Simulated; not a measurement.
A nudged elastic band was laid between two geometries of C₃H₄O (8 atoms, charge 0, multiplicity 1).

Method: RKS PBE-D4/def2-SVP.

| Quantity | Value |
| --- | --- |
| movable images | 5 |
| climbing image | yes |
| spring | 5.0 eV/Å² |
| optimiser | quadratic models (default) |
| start path | through a guess of the saddle point |
| force threshold | 0.05 eV/Å |
| iteration limit | 60 |
| end points | relaxed |

Image 0:

```xyz
8
Properties=species:S:1:pos:R:3
C -0.610 1.398 -0.330
C 0.097 0.308 -0.100
C 0.813 -0.782 0.131
O 0.348 -2.015 0.503
H -1.001 1.642 -1.337
H -0.842 2.126 0.470
H 1.912 -0.778 0.035
H -0.625 -1.956 0.571
```

Image 6:

```xyz
8
Properties=species:S:1:pos:R:3
C -1.073 0.497 0.325
C 0.135 0.434 -0.270
C 0.989 -0.782 -0.161
O 0.679 -1.790 0.452
H 0.534 1.278 -0.858
H -1.716 1.388 0.255
H 1.980 -0.714 -0.702
H -1.437 -0.368 0.904
```

(1) What changes between the two ends?

(2) Give the energies along the band, and the barrier.

(3) What is the geometry of the highest image?

The band took 21 iterations and about 2.8 core-minutes.

Results:

(1) Bonds broken: C1–H5, O4–H8. Bonds formed: C1–H8, C2–H5.

(2) It converged. The highest image is number 2 of 0 to 6, 3.06 eV above the first end and 4.03 eV above the last; the last end lies 0.97 eV below the first. Neighbouring images differ by up to 2.1 eV, so the band resolves the path poorly. A vibrational analysis at the climbing image gives one clearly imaginary mode, 700i cm⁻¹: a first-order saddle point. The orbitals stay closed-shell, which can raise the energy where a bond breaks towards radicals; this wasn't checked here.

```json
{"image": "0", "path coordinate (Å)": "0.00", "energy (eV)": "0.00", "C1–H5 (Å)": "1.11", "O4–H8 (Å)": "0.98", "C1–H8 (Å)": "3.47"}
{"image": "1", "path coordinate (Å)": "0.97", "energy (eV)": "0.93", "C1–H5 (Å)": "1.09", "O4–H8 (Å)": "0.98", "C1–H8 (Å)": "3.42"}
{"image": "2", "path coordinate (Å)": "1.94", "energy (eV)": "3.06", "C1–H5 (Å)": "1.49", "O4–H8 (Å)": "0.98", "C1–H8 (Å)": "3.30"}
{"image": "3", "path coordinate (Å)": "2.67", "energy (eV)": "2.15", "C1–H5 (Å)": "2.12", "O4–H8 (Å)": "0.99", "C1–H8 (Å)": "2.75"}
{"image": "4", "path coordinate (Å)": "3.40", "energy (eV)": "1.46", "C1–H5 (Å)": "2.25", "O4–H8 (Å)": "1.05", "C1–H8 (Å)": "2.00"}
{"image": "5", "path coordinate (Å)": "4.14", "energy (eV)": "-0.05", "C1–H5 (Å)": "2.22", "O4–H8 (Å)": "1.69", "C1–H8 (Å)": "1.26"}
{"image": "6", "path coordinate (Å)": "4.87", "energy (eV)": "-0.97", "C1–H5 (Å)": "2.14", "O4–H8 (Å)": "2.59", "C1–H8 (Å)": "1.10"}
```

(3) 
```xyz
8
Properties=species:S:1:pos:R:3
C -1.177 1.192 -0.340
C -0.073 0.404 -0.121
C 0.704 -0.703 -0.084
O 0.400 -1.841 0.615
H 0.233 1.352 -0.792
H -1.158 2.084 0.345
H 1.713 -0.724 -0.518
H -0.550 -1.821 0.841
```

Run time: 2.8 min on 1 thread of Arm Neoverse V2 (shared host), peak memory 0.24 GiB.
